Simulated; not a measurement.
System: fcc Pt. Method: PBE (plane waves, PAW).

A relaxed, unreconstructed slab of the (211) face has 24 atoms, two equal faces of 19.321 Å² each and an energy of -300548.3661 eV. A bulk cell of 6 atoms with the same orientation and in-plane k mesh has -75138.1100 eV. Energies are extrapolated to zero smearing.

Settings: plane-wave cutoff 500 eV, 8×20×1 k mesh (along the axes of the cell as run), Fermi–Dirac smearing 0.1 eV, scalar-relativistic PAW data made under PBE.

Worked out: γ = (E_slab − N E_bulk per atom)/2A = [-300548.3661 − 24 × (-75138.1100/6)]/(2 × 19.321) = 0.1054 eV/Å². With 16.022 J/m² per eV/Å² this is 1.69 J/m², or 2.04 eV per surface cell and face.
